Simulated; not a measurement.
We consider rock-salt RbCl, described by r²SCAN (plane waves, PAW).

A relaxed, unreconstructed slab of the (100) face has 8 atoms, two equal faces of 21.874 Å² each and an energy of -17463.5012 eV. A bulk cell of 4 atoms with the same orientation and in-plane k mesh has -8731.9294 eV. Energies are extrapolated to zero smearing.

Run with plane-wave cutoff 500 eV, 6×6×1 k mesh (along the axes of the cell as run), gaussian smearing 0.02 eV, scalar-relativistic PAW data made under PBE.

Worked out: γ = (E_slab − N E_bulk per atom)/2A = [-17463.5012 − 8 × (-8731.9294/4)]/(2 × 21.874) = 0.0082 eV/Å². With 16.022 J/m² per eV/Å² this is 0.13 J/m², or 0.18 eV per surface cell and face.
